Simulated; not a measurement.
# Molecular dynamics of C4H6 + H3N

The input (input.yaml):

```yaml
crystal:
  periodic: [false, false, false]
  atoms:
    - { symbol: "N", position_ang: [0.234744, -0.260052, -3.055479] }
    - { symbol: H, position_ang: [-0.653765, -0.478356, -2.638538] }
    - { symbol: H, position_ang: [0.04953, -0.130751, -4.014648] }
    - { symbol: H, position_ang: [0.778577, -1.086805, -3.145593] }
    - { symbol: C, position_ang: [-0.340395, -0.79074, 2.835958] }
    - { symbol: C, position_ang: [-0.350067, 0.223473, 1.942807] }
    - { symbol: C, position_ang: [0.068569, 0.071698, 0.563195] }
    - { symbol: C, position_ang: [0.544394, 1.157262, -0.142073] }
    - { symbol: H, position_ang: [0.044288, -1.729219, 2.474277] }
    - { symbol: H, position_ang: [-0.713841, -0.774393, 3.836142] }
    - { symbol: H, position_ang: [-0.485779, 1.233408, 2.352083] }
    - { symbol: H, position_ang: [-0.131884, -0.881415, 0.142234] }
    - { symbol: H, position_ang: [0.552285, 2.186777, 0.199861] }
    - { symbol: H, position_ang: [0.763783, 1.037839, -1.203573] }
basis:
  gaussian: { orbitals: "6-31G*" }
hamiltonian:
  xc: b3lyp
  dispersion: d4
md:
  timestep: 0.5
  n_steps: 166
  ensemble: nve
  temperature: 500.0
  initial_velocities: maxwell_boltzmann
  seed: 133194
scf:
  lower_state_search: "off"
```

Command:

```bash
$ dft run input.yaml --threads 2 --pin off --max-ram 3072MiB --backend cpu --events-out ev --progress --plain --runs-dir out
```

It goes on from the last frame of an earlier run, with new velocities.

Output, in part (step lines, the closing report, with atoms numbered from 0):

```
md step     0: t =     0.00 fs  T =   500.0 K  F+E_penalty+E_count = -5783.38332597 eV  E_kin = 0.775560 eV  conserved = -5782.60776598 eV  (14 SCF iters)
[... lines left out ...]
Total energy: -5783.08068108 eV, -212.5242951166 hartree
Atom 0 at     0.131762    -0.318311    -3.561534 Å, force    -0.574554    -0.567790     3.348552 eV/Å
Atom 1 at    -0.417329     0.022051    -2.665873 Å, force     0.923952    -0.412472    -2.159081 eV/Å
Atom 2 at    -0.456729    -1.154382    -3.835147 Å, force     1.035126     0.769779     0.320211 eV/Å
Atom 3 at     0.981713    -0.702614    -3.014028 Å, force    -1.380256     0.219839    -1.448663 eV/Å
Atom 4 at    -0.588925    -0.816111     2.859914 Å, force    -0.168435    -0.180582    -0.617152 eV/Å
Atom 5 at    -0.226410     0.183563     2.066423 Å, force    -1.085907     1.082839     0.535857 eV/Å
Atom 6 at     0.470723     0.132324     0.799951 Å, force    -0.033233     2.539132    -0.435229 eV/Å
Atom 7 at     0.410808     1.203143    -0.051667 Å, force     0.769836    -1.352737     1.204527 eV/Å
Atom 8 at    -0.583658    -1.839590     2.572011 Å, force     0.561105    -0.961714    -0.069378 eV/Å
Atom 9 at    -1.132624    -0.565599     3.726107 Å, force    -0.598261     0.031905     1.206435 eV/Å
Atom 10 at    -0.610805     1.158489     2.456185 Å, force     0.730738    -0.334297    -0.715053 eV/Å
Atom 11 at     1.233030    -0.601712     0.739438 Å, force     0.450429    -1.078538    -0.633594 eV/Å
Atom 12 at    -0.204452     2.027015     0.266167 Å, force    -0.344695     0.379054    -0.335566 eV/Å
Atom 13 at     1.112843     1.351755    -0.867338 Å, force    -0.285846    -0.134418    -0.201865 eV/Å
Dipole moment:    -0.062987    -0.239223     0.387522 e Å
```

The steps, from the saved trajectory:

```csv
time (fs),T (K),potential energy less start (eV),conserved less start (meV/atom)
0,500,0.000,0.00
2.5,448,0.084,0.22
5,450,0.081,0.21
7.5,458,0.068,0.16
10,453,0.075,0.15
12.5,438,0.098,0.09
15,306,0.306,0.33
17.5,426,0.116,0.07
20,395,0.167,0.32
22.5,529,-0.045,-0.03
25,343,0.248,0.36
27.5,468,0.050,0.05
30,380,0.192,0.39
32.5,539,-0.061,-0.07
35,352,0.235,0.38
37.5,522,-0.034,0.02
40,447,0.087,0.38
42.5,563,-0.098,-0.03
45,382,0.188,0.34
47.5,467,0.051,0.03
50,377,0.195,0.31
52.5,412,0.139,0.13
55,375,0.198,0.26
57.5,503,-0.004,0.04
60,483,0.029,0.27
62.5,457,0.069,0.12
65,336,0.258,0.24
67.5,411,0.139,0.04
70,402,0.156,0.25
72.5,476,0.039,0.09
75,384,0.183,0.25
77.5,392,0.168,0.08
80,314,0.290,0.18
82.5,349,0.235,0.12
```

The run went to its last step. The conserved energy stayed within 0.45 meV per atom of its start (net change 0.21 meV per atom), so the integration is sound. A run of 0.083 ps of so small a system gives no equilibrium averages.

The same pairs are bonded in the first frame and the last. Pairs count as bonded within 1.25 times the sum of covalent radii (0.12 Å more for H–H).

Last frame:

```xyz
14
Properties=species:S:1:pos:R:3
N 0.132 -0.318 -3.562
H -0.417 0.022 -2.666
H -0.457 -1.154 -3.835
H 0.982 -0.703 -3.014
C -0.589 -0.816 2.860
C -0.226 0.184 2.066
C 0.471 0.132 0.800
C 0.411 1.203 -0.052
H -0.584 -1.840 2.572
H -1.133 -0.566 3.726
H -0.611 1.159 2.456
H 1.233 -0.602 0.739
H -0.204 2.027 0.266
H 1.113 1.352 -0.867
```

Run time: 7.9 min on 2 threads of Arm Neoverse N1, with other jobs on the host, peak memory 0.16 GiB.
